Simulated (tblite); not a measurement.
C4H5S (doublet state).
SMILES: `C/C=[C]\C=S`

Method: GFN2-xTB as coded in tblite; computed harmonic values from a numerical Hessian at the method's own geometry, unscaled. This tight-binding method is rough: wavenumbers can miss measured ones by several per cent, in bad cases by 10 to 20. Open shells enter through the occupations alone, without spin polarisation, and single modes of such species can be off by tens of per cent.

Harmonic wavenumbers (cm⁻¹): 100.3, 130.8, 174.2, 232.9, 450.7, 501.3, 674.5, 766.8, 805.4, 931.9, 1022.1, 1050.3, 1140.1, 1179.1, 1342.8, 1387.5, 1470.5, 1476.3, 1999.8, 3002.8, 3007.1, 3009.0, 3019.0, 3057.3.

A = 15146, B = 1649, C = 1580 MHz; mass 85.011 u (most abundant isotopes); point group C1, symmetry number 1; spin multiplicity 2.

Question: Zero-point energy?

Answer: Half the sum of the wavenumbers: 15966 cm⁻¹ = 45.65 kcal/mol.

Question: Give the ideal-gas entropy at 200 K and 1 bar in the rigid-rotor, harmonic-oscillator model (classical rotation).

Answer: Translation 37.28, rotation 25.31, vibration 8.53, spin (R ln 2) 1.38: S = 72.5 cal/(mol K).

Question: And Cp and H(200 K) − H(0)?

Answer: Cp = 17.81 cal/(mol K), of which vibrations give 9.86 (their classical limit is 24 R = 47.7); H(200 K) − H(0) = 2.59 kcal/mol without the zero-point energy, 1.00 from vibrations.

Question: What must be added to the electronic energy to get the Gibbs energy at 200 K and 1 bar?

Answer: ZPE + [H(200 K) − H(0)] − T·S = 45.65 + 2.59 − 14.50 = 33.74 kcal/mol.

Question: Which modes carry the vibrational entropy at 200 K?

Answer: 100.3 cm⁻¹: 2.68; 130.8 cm⁻¹: 2.18; 174.2 cm⁻¹: 1.66; 232.9 cm⁻¹: 1.18; 450.7 cm⁻¹: 0.34; 501.3 cm⁻¹: 0.25 cal/(mol K); the other 18 give 0.24 together.

Hindered rotation and anharmonicity are outside this model. The structure is chiral; the term R ln 2 for an equal mix with its mirror image is left out.

Cost: the GFN2-xTB harmonic vibrations run behind this (10 atoms in its input) took 0.2 s on one thread of Arm Neoverse V1. The host was shared with other jobs.
